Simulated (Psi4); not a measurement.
# C4H2N2 (fumaronitrile) at SVWN5/6-31G(d) (spherical functions)

Aim: the vertical singlet–triplet gap of C4H2N2 (fumaronitrile) at SVWN5/6-31G* (spherical functions), from 2 runs. 

Program for the calculation: Psi4 1.11.

1 further run of the same task is left out (set aside as unsound or not needed).

**1. The molecule**

C4H2N2 has 8 atoms, charge 0, and is taken as a singlet. SMILES: `N#C/C=C/C#N`. The coordinates come from a PBE0-D4/def2-TZVP relaxation.

Bond lengths: N1–C2 1.152 Å, C2–C3 1.418 Å, C3–C4 1.337 Å, C4–C5 1.418 Å, C5–N6 1.152 Å, C3–H7 1.085 Å, C4–H8 1.085 Å. Angles: N1–C2–C3 178.8°, C2–C3–C4 122.0°, C3–C4–C5 121.9°, C4–C5–N6 178.8°, C2–C3–H7 116.9°, C4–C3–H7 121.2°, C3–C4–H8 121.2°, C5–C4–H8 116.9°.

**2. Energy and gradient at SVWN5/6-31G(d) (spherical functions)**

Input file job.dat:

```
memory 2.2 GB

molecule geom {
  N      1.244320    -2.464580     1.128590
  C      0.953880    -1.434180     0.703710
  C      0.623540    -0.156980     0.183070
  C     -0.623580     0.156950    -0.183090
  C     -0.953900     1.434180    -0.703690
  N     -1.244220     2.464600    -1.128590
  H      1.432450     0.559890     0.094000
  H     -1.432500    -0.559890    -0.093990
  units angstrom
  symmetry c1
  no_reorient
  no_com
}

set basis 6-31G*
set puream true
set e_convergence 1e-09
set d_convergence 1e-08
set scf_type pk
set dft_radial_points 99
set dft_spherical_points 590

energy_value, wavefunction = gradient("scf", dft_functional={"name": "SVWN5", "x_functionals": {"LDA_X": {}}, "c_functionals": {"LDA_C_VWN": {}}}, return_wfn=True)
oeprop(wavefunction, "LOWDIN_CHARGES", "DIPOLE", "QUADRUPOLE")
```

On the command line:

```bash
$ psi4 -i job.dat -o job.out -n 1
```

job.out:

```text
[...]
  Running in c1 symmetry.
[...]
  Nuclear repulsion =  163.069810007038711
[...]
  Multiplicity = 1
[...]
  Nalpha       = 20
  Nbeta        = 20
[...]
    Number of basis functions: 88
[...]
   @RKS iter   1:  -260.40460280356871   -2.69620e-01   9.25418e-03 DIIS/ADIIS
[...]
   @RKS iter  13:  -260.75677563944987   -2.50111e-12   3.97030e-09 DIIS
[...]
    Orbital Energies [Eh]
    ---------------------
    Doubly Occupied:
       1A    -13.896675     2A    -13.896667     3A     -9.870929
       4A     -9.870478     5A     -9.850780     6A     -9.850756
       7A     -0.855905     8A     -0.850359     9A     -0.786284
      10A     -0.662808    11A     -0.532647    12A     -0.509923
      13A     -0.426901    14A     -0.390822    15A     -0.352121
      16A     -0.335920    17A     -0.331235    18A     -0.330277
      19A     -0.326292    20A     -0.283756
[...]
  @RKS Final Energy:  -260.75677563944987
   => Energetics <=
    Nuclear Repulsion Energy =            163.0698100070387113
    One-Electron Energy =                -676.1424473614250701
    Two-Electron Energy =                 286.1059659356665748
    DFT Exchange-Correlation Energy =     -33.7901042207300009
    Empirical Dispersion Energy =           0.0000000000000000
    VV10 Nonlocal Energy =                  0.0000000000000000
    Total Energy =                       -260.7567756394498701
[...]
  -Total Gradient:
     Atom            X                  Y                   Z
    ------   -----------------  -----------------  -----------------
       1       -0.011729732263     0.041512698074    -0.017125079672
       2        0.012690394838    -0.045174216432     0.018622690904
       3       -0.007780470077     0.014591160931    -0.006768574300
       4        0.007779650765    -0.014601719966     0.006765499529
       5       -0.012695329389     0.045191435898    -0.018623417957
       6        0.011731180965    -0.041524577537     0.017128063715
       7       -0.006959450852    -0.006722776679     0.000964003718
       8        0.006963756282     0.006727993567    -0.000963184814
[...]
 Multipole Moments:
 ------------------------------------------------------------------------------------
     Multipole            Electronic (a.u.)      Nuclear  (a.u.)        Total (a.u.)
 ------------------------------------------------------------------------------------
 L = 1.  Multiply by 2.5417464519 to convert [e a0] to [Debye]
 Dipole X            :         -0.0006189            0.0005480           -0.0000709
 Dipole Y            :          0.0000591           -0.0000756           -0.0000165
 Dipole Z            :         -0.0000037            0.0000189            0.0000152
 Magnitude           :                                                    0.0000744
 L = 2.  Multiply by 1.3450342976 to convert [e a0^2] to [Debye ang]
 Quadrupole XX       :       -171.8275949          147.7123737          -24.1152212
 Quadrupole XY       :        216.6374912         -210.4060091            6.2314821
[...]
```

Run time: 9.9 s. Hardware: 1 thread of Intel Xeon 6975P-C (Granite Rapids), shared host; peak memory 0.57 GiB.

**3. The triplet: the energy at USVWN5/6-31G(d) (spherical functions)**

Input file c4h2n2.inp:

```
memory 2200 mb

molecule {
  0 3
  N      1.244320    -2.464580     1.128590
  C      0.953880    -1.434180     0.703710
  C      0.623540    -0.156980     0.183070
  C     -0.623580     0.156950    -0.183090
  C     -0.953900     1.434180    -0.703690
  N     -1.244220     2.464600    -1.128590
  H      1.432450     0.559890     0.094000
  H     -1.432500    -0.559890    -0.093990
  units angstrom
  symmetry c1
  no_reorient
  no_com
}

set {
  basis                6-31G*
  reference            uks
  puream               true
  e_convergence        1e-09
  d_convergence        1e-08
  scf_type             pk
  dft_radial_points    99
  dft_spherical_points 590
  maxiter              100
}

energy_value, wavefunction = energy('scf', dft_functional={"name": "SVWN5", "x_functionals": {"LDA_X": {}}, "c_functionals": {"LDA_C_VWN": {}}}, return_wfn=True)
oeprop(wavefunction, 'LOWDIN_CHARGES', 'WIBERG_LOWDIN_INDICES', 'DIPOLE')
```

On the command line:

```bash
$ psi4 c4h2n2.inp c4h2n2.out -n 1
```

c4h2n2.out:

```text
[...]
  Running in c1 symmetry.
[...]
  Nuclear repulsion =  163.069810007038711
[...]
  Multiplicity = 3
[...]
  Nalpha       = 21
  Nbeta        = 19
[...]
    Number of basis functions: 88
[...]
   @UKS iter   1:  -260.29929348334286   -1.64311e-01   8.88670e-03 DIIS/ADIIS
[...]
   @UKS iter  16:  -260.63364968603287   -5.11591e-13   5.13490e-09 DIIS
[...]
   @S^2 Observed:                2.005913620E+00
[...]
    Orbital Energies [Eh]
    ---------------------
    Alpha Occupied:
       1A    -13.905448     2A    -13.905441     3A     -9.866262
       4A     -9.865826     5A     -9.855503     6A     -9.855479
       7A     -0.870713     8A     -0.866256     9A     -0.798807
      10A     -0.661623    11A     -0.534139    12A     -0.514409
      13A     -0.425974    14A     -0.406255    15A     -0.367156
      16A     -0.345937    17A     -0.340457    18A     -0.340244
      19A     -0.335363    20A     -0.305759    21A     -0.160975
    Alpha Virtual:
      22A     -0.045061    23A     -0.039102    24A      0.003622
      25A      0.044502    26A      0.060558    27A      0.087767
[...]
  @UKS Final Energy:  -260.63364968603287
   => Energetics <=
    Nuclear Repulsion Energy =            163.0698100070387113
    One-Electron Energy =                -675.9499672470237783
    Two-Electron Energy =                 286.0570864268661353
    DFT Exchange-Correlation Energy =     -33.8105788729140002
    Empirical Dispersion Energy =           0.0000000000000000
    VV10 Nonlocal Energy =                  0.0000000000000000
    Total Energy =                       -260.6336496860328680
[...]
 Multipole Moments:
 ------------------------------------------------------------------------------------
     Multipole            Electronic (a.u.)      Nuclear  (a.u.)        Total (a.u.)
 ------------------------------------------------------------------------------------
 L = 1.  Multiply by 2.5417464519 to convert [e a0] to [Debye]
 Dipole X            :         -0.0006176            0.0005480           -0.0000696
 Dipole Y            :          0.0000631           -0.0000756           -0.0000125
 Dipole Z            :          0.0000038            0.0000189            0.0000227
 Magnitude           :                                                    0.0000742
[...]
```

Run time: 13 s. Hardware: 1 thread of Intel Xeon 6975P-C (Granite Rapids), shared host; peak memory 0.57 GiB.

**4. Outcome**

At SVWN5/6-31G* (spherical functions):

| quantity | value |
| --- | --- |
| singlet: total energy | -260.75678 Eh |
| singlet: dipole moment | 0.00 D |
| singlet: HOMO energy | -7.72 eV |
| singlet: LUMO energy | -3.91 eV |
| singlet: HOMO–LUMO gap | 3.81 eV |
| singlet: largest force on an atom | 2.597 eV/Å |
| triplet: total energy | -260.63365 Eh |
| triplet: dipole moment | 0.00 D |
| triplet: HOMO energy (highest over α and β) | -4.38 eV |
| triplet: ⟨S²⟩ | 2.006 |
| vertical energy of the triplet above the singlet | 3.350 eV |

What this shows: At this shape the triplet lies 3.35 eV (323 kJ/mol) above the singlet. The largest force (singlet) is 2.60 eV/Å: the shape isn't a stationary point for this species at this level.
